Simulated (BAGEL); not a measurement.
# BPH3Cl (SMILES PBCl) at HF/6-31G (density fitting with svp-jkfit)

What is the energy difference between two shapes of BPH3Cl at HF/6-31G (density fitting with svp-jkfit)? 

The results are computed with BAGEL 1.2.2.

2 further runs of the same task are left out: 2 set aside as unsound or not needed.

**1. Starting point**

BPH3Cl has 6 atoms, charge 0, and is taken as a singlet. SMILES: `PBCl`. The shape is that of a GFN2-xTB optimisation. This is one conformer, not always the lowest.

Bond lengths: P1–B2 1.884 Å, B2–Cl3 1.695 Å, P1–H4 1.380 Å, P1–H5 1.379 Å, B2–H6 1.173 Å. Angles: P1–B2–Cl3 120.0°, P1–B2–H6 120.9°, Cl3–B2–H6 118.6°, B2–P1–H4 100.2°, B2–P1–H5 98.8°, H4–P1–H5 96.0°.

**2. Energy and forces at HF/6-31G (density fitting with svp-jkfit)**

input.json reads:

```json
{ "bagel": [

{
  "title": "molecule",
  "basis": "6-31g",
  "df_basis": "svp-jkfit",
  "geometry": [
    { "atom": "P", "xyz": [ -0.71403302,  0.97668605, -1.79238633 ] },
    { "atom": "B", "xyz": [  1.25746156, -0.52897214,  0.76182419 ] },
    { "atom": "Cl", "xyz": [  1.26573856, -3.71293389,  1.11408804 ] },
    { "atom": "H", "xyz": [ -2.89288724, -0.44081641, -1.58920298 ] },
    { "atom": "H", "xyz": [ -1.59946419,  3.02970341, -0.45194690 ] },
    { "atom": "H", "xyz": [  2.68318433,  0.67631408,  1.95762398 ] }
  ]
},
{
  "title": "force",
  "method": [
    { "title": "hf" }
  ]
}

]}
```

On the command line:

```sh
BAGEL_NUM_THREADS=1 BAGEL input.json > input.out
```

Standard output:

```text
* using 1 threads per process

  ===============================================================
  ===============================================================

  *** Geometry ***

  { "atom" : "P", "xyz" : [     -0.714033,      0.976686,     -1.792386 ] },
  { "atom" : "B", "xyz" : [      1.257462,     -0.528972,      0.761824 ] },
  { "atom" : "Cl", "xyz" : [      1.265739,     -3.712934,      1.114088 ] },
  { "atom" : "H", "xyz" : [     -2.892887,     -0.440816,     -1.589203 ] },
  { "atom" : "H", "xyz" : [     -1.599464,      3.029703,     -0.451947 ] },
  { "atom" : "H", "xyz" : [      2.683184,      0.676314,      1.957624 ] },

  Number of auxiliary basis functions:      385

  Since a DF basis is specified, we compute 2- and 3-index integrals:
    o Being stored without compression. Storage requirement is 0.005 GB

  Number of basis functions:       41
  Number of electrons      :       40

    * METHOD: MOLECULE                             0.12

  The gradients will be computed analytically.

  *** RHF ***

  === Nuclear Repulsion ===
   119.2759256626

      * DIIS with orbital gradients will be used.

  === RHF iteration (6-31g) ===
      0       -826.52271553          0.01215404           0.02
      1       -826.56641904          0.00411806           0.02
      2       -826.57101041          0.00115317           0.02
      3       -826.57159911          0.00020252           0.02
      4       -826.57162516          0.00005738           0.02
      5       -826.57162724          0.00001624           0.02
      6       -826.57162739          0.00000470           0.02
      7       -826.57162740          0.00000149           0.02
      8       -826.57162740          0.00000052           0.02
      9       -826.57162740          0.00000018           0.02
     10       -826.57162740          0.00000005           0.02
     11       -826.57162740          0.00000002           0.02
     12       -826.57162740          0.00000001           0.02
    * SCF iteration converged.

    * Permanent dipole moment:
           (    0.270395,    -0.493706,    -0.329562) a.u.

  * Nuclear energy gradient

    o Atom   0
        x         -0.0059345450
        y         -0.0054020105
        z          0.0116329706
    o Atom   1
        x         -0.0118064062
        y         -0.0451282049
        z          0.0021782098
    o Atom   2
        x         -0.0023452124
        y          0.0596143381
        z         -0.0104286656
    o Atom   3
        x          0.0160609299
        y          0.0135275581
        z          0.0046538243
    o Atom   4
        x          0.0038826151
        y         -0.0212893995
        z         -0.0060297958
    o Atom   5
        x          0.0001426187
        y         -0.0013222813
        z         -0.0020065432
  * Gradient computed with                              0.91

    * METHOD: FORCE                                1.24

  ===============================================================
```

It took 1.5 s on 1 thread of Arm Neoverse V1, shared host; peak memory 0.14 GiB.

**3. The distorted shape**

input.json reads:

```json
{ "bagel": [

{
  "title": "molecule",
  "basis": "6-31g",
  "df_basis": "svp-jkfit",
  "geometry": [
    { "atom": "P", "xyz": [ -0.55023722,  0.67925639, -1.96441377 ] },
    { "atom": "B", "xyz": [  1.14243393, -0.86990897,  0.66074463 ] },
    { "atom": "Cl", "xyz": [  1.20608935, -3.47545390,  1.18333705 ] },
    { "atom": "H", "xyz": [ -3.16104126, -0.58018749, -1.54957164 ] },
    { "atom": "H", "xyz": [ -1.39954629,  3.39116644, -0.38505815 ] },
    { "atom": "H", "xyz": [  2.52562652,  0.86009940,  2.07886125 ] }
  ]
},
{
  "title": "force",
  "method": [
    {
      "title": "hf",
      "charge": 0
    }
  ]
}

]}
```

On the command line:

```sh
BAGEL_NUM_THREADS=1 BAGEL input.json > input.out
```

Standard output:

```text
* using 1 threads per process

  ===============================================================
  ===============================================================

  *** Geometry ***

  { "atom" : "P", "xyz" : [     -0.550237,      0.679256,     -1.964414 ] },
  { "atom" : "B", "xyz" : [      1.142434,     -0.869909,      0.660745 ] },
  { "atom" : "Cl", "xyz" : [      1.206089,     -3.475454,      1.183337 ] },
  { "atom" : "H", "xyz" : [     -3.161041,     -0.580187,     -1.549572 ] },
  { "atom" : "H", "xyz" : [     -1.399546,      3.391166,     -0.385058 ] },
  { "atom" : "H", "xyz" : [      2.525627,      0.860099,      2.078861 ] },

  Number of auxiliary basis functions:      385

  Since a DF basis is specified, we compute 2- and 3-index integrals:
    o Being stored without compression. Storage requirement is 0.005 GB

  Number of basis functions:       41
  Number of electrons      :       40

    * METHOD: MOLECULE                             0.12

  The gradients will be computed analytically.

  *** RHF ***

  === Nuclear Repulsion ===
   125.8302734408

      * DIIS with orbital gradients will be used.

  === RHF iteration (6-31g) ===
      0       -826.37430107          0.01075054           0.02
      1       -826.40887330          0.00304033           0.02
      2       -826.41176329          0.00090210           0.02
      3       -826.41211874          0.00016387           0.02
      4       -826.41213702          0.00004722           0.02
      5       -826.41213869          0.00001379           0.02
      6       -826.41213881          0.00000380           0.02
      7       -826.41213882          0.00000126           0.02
      8       -826.41213882          0.00000041           0.02
      9       -826.41213882          0.00000016           0.02
     10       -826.41213882          0.00000005           0.02
     11       -826.41213882          0.00000001           0.02
     12       -826.41213882          0.00000001           0.02
    * SCF iteration converged.

    * Permanent dipole moment:
           (    0.111451,     0.302860,    -0.319797) a.u.

  * Nuclear energy gradient

    o Atom   0
        x          0.0760995269
        y         -0.0628406266
        z         -0.0071142093
    o Atom   1
        x         -0.0403983047
        y         -0.4545569115
        z          0.0240523815
    o Atom   2
        x         -0.0144094706
        y          0.4387429215
        z         -0.0926337809
    o Atom   3
        x         -0.0324249126
        y         -0.0141307370
        z          0.0102326001
    o Atom   4
        x         -0.0179510614
        y          0.0518657319
        z          0.0326797576
    o Atom   5
        x          0.0290842224
        y          0.0409196218
        z          0.0327832510
  * Gradient computed with                              0.90

    * METHOD: FORCE                                1.22

  ===============================================================
```

Wall time 1.5 s (1 thread of Arm Neoverse V1, shared host); peak memory 0.14 GiB.

**4. Outcome**

At HF/6-31G (density fitting with svp-jkfit):

| quantity | value |
| --- | --- |
| first shape: total energy | -826.57163 Eh |
| first shape: dipole moment | 1.66 D |
| first shape: largest force on an atom | 3.114 eV/Å |
| distorted shape: total energy | -826.41214 Eh |
| distorted shape: dipole moment | 1.15 D |
| distorted shape: largest force on an atom | 23.499 eV/Å |
| energy change with the atoms displaced | 4.340 eV |

**Reading.** With the atoms displaced the energy rises by 4.34 eV (419 kJ/mol). The first shape isn't relaxed at this level, so the change isn't measured from a minimum. The largest force (first shape) is 3.11 eV/Å: the shape isn't a stationary point for this species at this level.
